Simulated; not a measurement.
The pair A = H2O (SMILES O) (first 3 atoms), B = ClF (SMILES FCl); geometry from B3LYP-D3(BJ)/def2-TZVP.
(charge 0, multiplicity 1):
```tsv
atom	x (Å)	y (Å)	z (Å)
O	-0.3291	0.4642	0.0271
H	-0.7149	-0.3333	-0.3545
H	0.5468	0.5502	-0.3677
F	0.3884	-0.5025	3.9660
Cl	0.0851	-0.0926	2.3757
```

Correlated levels freeze the cores. MP2 and its Hartree–Fock in aug-cc-pV(Q+d)Z are density fitted.

The values were computed with an electronic-structure code (Gaussian orbitals). Values without a source in brackets are computed.

The counterpoise-corrected interaction energy is E(AB) − E(A in the pair's basis) − E(B in the pair's basis). Total energies (hartree):

```csv
level,AB,A in the pair's basis,B in the pair's basis
HF/aug-cc-pV(T+d)Z,-634.9665777,-76.0601239,-558.9028724
MP2/aug-cc-pV(T+d)Z,-635.7017018,-76.3292507,-559.3638257
HF/aug-cc-pV(Q+d)Z,-634.9827228,-76.0654191,-558.9136643
MP2/aug-cc-pV(Q+d)Z,-635.7720038,-76.3518730,-559.4108895
CCSD(T)/aug-cc-pV(T+d)Z,-635.7500516,-76.3425996,-559.3999151
```

Task: Work out the counterpoise-corrected interaction energy at the basis-set limit: extrapolate the MP2 correlation part as X⁻³, take Hartree–Fock from the larger set, and add the CCSD(T) − MP2 difference of aug-cc-pV(T+d)Z.

Result: 
1. Differences (1 hartree = 627.509 kcal/mol): HF/aug-cc-pV(T+d)Z -2.247; MP2/aug-cc-pV(T+d)Z -5.412; HF/aug-cc-pV(Q+d)Z -2.284; MP2/aug-cc-pV(Q+d)Z -5.799; CCSD(T)/aug-cc-pV(T+d)Z -4.729.
2. Correlation parts, MP2 less HF: -3.165 in aug-cc-pV(T+d)Z (X = 3), -3.515 in aug-cc-pV(Q+d)Z (X = 4).
3. Limit (4³·(-3.515) − 3³·(-3.165))/(4³ − 3³) = -3.771; with HF/aug-cc-pV(Q+d)Z it gives -6.055.
4. CCSD(T) less MP2 in aug-cc-pV(T+d)Z: 0.683.
Result: -5.37 kcal/mol, against -5.41 at MP2/aug-cc-pV(T+d)Z. It is an estimate of this method's limit, not of the exact value.

The program is a first-principles code.
